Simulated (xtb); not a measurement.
Species: H4Si, SMILES `[SiH4]` (charge 0, multiplicity 1).

### Question
Give a relaxed geometry from GFN2-xTB in xtb 6.7.1.

### Answer
The end point of this relaxation, a regular tetrahedron (the atoms follow the SMILES, hydrogens last).
Bonded distances (Å): Si1–H2 1.461, Si1–H3 1.461, Si1–H4 1.461, Si1–H5 1.461. Bond angles (°): H2–Si1–H3 109.5, H2–Si1–H4 109.5, H2–Si1–H5 109.5, H3–Si1–H4 109.5, H3–Si1–H5 109.5, H4–Si1–H5 109.5.
